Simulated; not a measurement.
The input, for the program:

```yaml
crystal:
  periodic: [false, false, false]
  atoms:
    - {symbol: Ge, position_ang: [0.000000, 0.000000, 0.000000]}
    - {symbol: N, position_ang: [0.000000, 0.000000, 1.899700]}
basis:
  gaussian: {orbitals: 6-31G}
total_charge: 1
magnetization: {spin_polarized: false, initial_magnetization: 2}
correlation: {method: fic_mrcisd_q, electrons: valence, active_space: {window: {electrons: 40, orbitals: 30}}}
scf: {lower_state_search: off}
```

```sh
$ dft run in.yaml --threads 1 --pin off --events-out ev --progress --plain --max-ram 2393MiB
```

One thing in this input was set wrong on purpose, beside settings that are merely unusual. What is the gravest fault, and what does the program do?

Impossible active window. How the run ends: stopped by an error.
```
these checks for a lower state are left out or cut short: stability, starts, cluster_reference, orbital_swaps, neighbouring_geometries, increment
382 factors; integrals over basis functions are off by at most 5.6e-4 eV
mean field evaluation 1: about -57924.5913 eV, gradient 4.5e1 eV
mean field evaluation 2: about -57924.6320 eV, gradient 4.5e1 eV
mean field evaluation 4: about -57933.4252 eV, gradient 5.0e0 eV
mean field evaluation 8: about -57934.3919 eV, gradient 1.5e0 eV
mean field evaluation 16: about -57934.4292 eV, gradient 2.5e-6 eV
mean field -57934.42917896 eV, -2129.0510029602 hartree, gradient 8.6e-6 eV, S^2 2.000000; 0 other end points of the search recorded, 0 dependent functions left out
reference -57934.42917896 eV, -2129.0510029602 hartree; 20, 18 occupied and 18, 20 virtual orbitals, 382 factors
Error: 40 electrons in 30 orbitals form no window around the highest filled level of the reference
```

Timing: the run behind this (2 atoms in its input) lasted 0.3 s of wall time on one thread of Arm Neoverse V2. The host was shared, so the time is rough. The program was a development build.
